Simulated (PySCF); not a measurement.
All values below come from B3LYP-D3(BJ)/def2-TZVP (PySCF). Isolated molecules, 0 K electronic values unless said otherwise. B3LYP has the VWN-RPA correlation part, as in Gaussian. Excitations are Tamm–Dancoff values on a coarser integration grid. The basis has no diffuse functions, so Rydberg states are missing or too high.

Reference species (SMILES): `C#N` (neutral, multiplicity 1).

```
Item                  Result
-------------------  -------
dipole moment         3.03 D
S1 excitation (TDA)  7.93 eV
```

Changed species: `N#CN(C)C` (X = dimethylamino; the reference has X = H).

Problem. Give the shifts of the dipole moment and S1 excitation (TDA).

Solution. the dipole moment goes up by 1.91 D, to 4.94 D; the S1 excitation (TDA) drops by 1.89 eV, to 6.04 eV.
